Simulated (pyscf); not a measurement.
F–GeH(F)–F (SMILES [F][GeH]([F])[F]) + NH₃ (SMILES N) -> HF (SMILES F) + H₂N–GeH(F)–F (SMILES [NH2][GeH]([F])[F]), a four-centre exchange (singlet surface; F–Ge, H–N broken, F–H, Ge–N formed). Optimised with ωB97X-D3(BJ)/def2-SVP in PySCF. Energies in kcal/mol from the separated reactants.

Small-basis levels: PySCF, no dispersion term, spherical d functions. AM1 to PM7: differences of heats of formation from MOPAC, which are fitted to 298 K values and so differ in kind from electronic energies by zero-point and thermal terms. Cost: rough CPU time at the saddle relative to B3LYP/6-31G*+LANL2DZ, from one job on a shared machine.

| level | barrier | reaction energy | cost |
|---|---|---|---|
| HF/STO-3G | 20.0 | +7.7 | 0.07 |
| HF/3-21G | 5.3 | +14.2 | 0.1 |
| HF/6-31G*+LANL2DZ | 27.3 | +19.6 | 0.1 |
| BP86/6-31G*+LANL2DZ | 8.8 | +20.0 | 1 |
| B3LYP/3-21G | -7.5 | +19.1 | 0.9 |
| B3LYP/6-31G*+LANL2DZ | 13.5 | +21.3 | 1 |
| M06-2X/6-31G*+LANL2DZ | 9.4 | +17.1 | 2 |
| B3LYP/6-311+G**+LANL2DZ | 9.8 | +7.0 | 2 |
| PBE/def2-SVP | 1.6 | +13.7 | 2 |
| B3LYP/def2-SVP | 7.5 | +13.8 | 2 |
| PM3 | 39.2 | +3.4 | – |
| PM7 | 19.0 | -3.0 | – |
| ωB97M-D3(BJ)/def2-TZVP | 11.2 | +11.2 | – |

Against the last row the barrier runs from -18.7 (B3LYP/3-21G) to +28.0 kcal/mol (PM3). At HF/3-21G, BP86/6-31G*+LANL2DZ, B3LYP/3-21G, B3LYP/6-31G*+LANL2DZ, M06-2X/6-31G*+LANL2DZ, PBE/def2-SVP, B3LYP/def2-SVP this geometry lies under the separated species of at least one side. As bound adducts lie lower still, that alone doesn't mean that the barrier is gone. All rows are single points at the ωB97X-D3(BJ)/def2-SVP geometries, so no level's own saddle was sought but that one's. ωB97M-D3(BJ)/def2-TZVP has limits of its own. On the reactant side the descent ends in an adduct with a Ge–N contact, 12.4 kcal/mol under the separated species and 22.7 kcal/mol under the saddle at ωB97X-D3(BJ)/def2-TZVP. On the product side the descent ends in a bound adduct, 8.9 kcal/mol under the separated species and 8.6 kcal/mol under the saddle at ωB97X-D3(BJ)/def2-TZVP. What is counted as formed (Ge–N) is already present as a longer contact in the reactant adduct; forming that adduct is a step of its own. One saddle was located; it need not be the lowest between these sides. In the def2 sets elements up to Kr have no core potential.
